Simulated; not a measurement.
A run for the program: R-BHLYP/def2-TZVPPD on CH4 (SMILES C). Files ending in .json are basis or fitting sets from the Basis Set Exchange.

Input:
```yaml
crystal:
  periodic: [false, false, false]
  atoms:
    - {symbol: C, position_ang: [-0.01887497, 0.02546749, -0.10358059]}
    - {symbol: H, position_ang: [0.69670926, 0.08019702, 0.71586449]}
    - {symbol: H, position_ang: [0.51196124, 0.02465682, -1.05456223]}
    - {symbol: H, position_ang: [-0.60206231, -0.89292528, -0.02499005]}
    - {symbol: H, position_ang: [-0.68415836, 0.88923236, -0.07213916]}
basis:
  gaussian:
    orbitals: def2-TZVPPD.json
hamiltonian:
  xc: {name: BHLYP}
scf: {lower_state_search: off}
```

It printed:

```
WARN dft: RAYON_NUM_THREADS=1 ignored (pool sized by the plan → 1); use --threads N
Functional definition: BHLYP
these checks for a lower state are left out or cut short: stability, starts, cluster_reference, orbital_swaps, neighbouring_geometries, increment
integrals: 0.01 GiB planned
465 factors; their error is unknown
mean field: 0.21 GiB planned
mean field evaluation 1: about -1099.0735 eV, gradient 3.7e1 eV
mean field evaluation 2: about -1100.1227 eV, gradient 2.9e1 eV
mean field evaluation 4: about -1102.1362 eV, gradient 9.3e-2 eV
mean field evaluation 8: about -1102.1303 eV, gradient 3.0e-4 eV
mean field -1102.13032390 eV, -40.5025423524 hartree, gradient 1.2e-6 eV, S^2 0.000000; 0 other end points of the search recorded, 0 dependent functions left out
reference -1102.13044318 eV, -40.5025467361 hartree; 5, 5 occupied and 100, 100 virtual orbitals, 465 factors
Total energy: -1102.13044318 eV, -40.5025467361 hartree
Checks for a lower state left out: stability, starts, cluster_reference, orbital_swaps, neighbouring_geometries, increment
```

The run converged.

Cost: about 0.7 core-seconds (a rough figure).
